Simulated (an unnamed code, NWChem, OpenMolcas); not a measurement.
## A small benchmark: dipole moment

6 molecules with two or more fluorines; the dipole moment in D, computed less measured. Shapes, held fixed at every level: PBE0-D4/def2-TZVP. No vibrational averaging. Dipoles are compared by magnitude; molecules under 1 D, whose direction can flip, are left out. Programs: unnamed code, NWChem 7.3.0, OpenMolcas 26.06. A level may come from different programs for different species; with the same settings they agree closely. Measured values: NIST CCCBDB.

Levels: A = HF/def2-SVP; B = PBE0/def2-SVP; C = B3LYP-D4/def2-TZVPP.

```tsv
molecule	measured	A	B	C
PF3 (phosphorus trifluoride)	1.03	+0.52	+0.07	+0.02
SO2F2 (sulfuryl fluoride)	1.12	+0.01	-0.08	+0.01
C2H2F2 (SMILES C=C(F)F)	1.38	+0.08	-0.31	-0.21
C2HF3 (trifluoroethylene)	1.40	+0.16	-0.19	-0.17
C2H3F3 (1,1,1-trifluoroethane)	2.32	+0.26	-0.11	-0.03
C2H4F2 (1,1-difluoroethane)	2.27	+0.25	-0.13	-0.07
```

Problem. Which level does best on this set, which worst, and which err to one side?

Solution. 
```tsv
level	kind	mean error	mean absolute error	worst case
HF/def2-SVP	Hartree–Fock	+0.213	0.213	PF3
PBE0/def2-SVP	global hybrid	-0.125	0.148	C2H2F2
B3LYP-D4/def2-TZVPP	global hybrid	-0.075	0.085	C2H2F2
```

On this set B3LYP-D4/def2-TZVPP has the smallest mean absolute error and HF/def2-SVP the largest. Without PF3 the largest would be that of PBE0/def2-SVP. HF/def2-SVP is too high in 6 of 6; PBE0/def2-SVP is too low in 5 of 6; B3LYP-D4/def2-TZVPP is too low in 4 of 6. The tabulated value of C2HF3 is in doubt (older tables, estimates, or at odds with other calculations) and kept here. Over the 5 molecules whose values aren't doubted the mean absolute errors are A 0.224; B 0.140; C 0.068. The set is small.

Timing: B3LYP-D4/def2-TZVPP single point in the unnamed code (6 runs), 1 to 3.7 s each on 2 threads; PBE0-D4/def2-TZVP vibrational analysis in the unnamed code (6 runs), 10 to 87 s each on 2 threads. This isn't a like-for-like benchmark. Some hosts were shared with other jobs. The unnamed code was a development build.
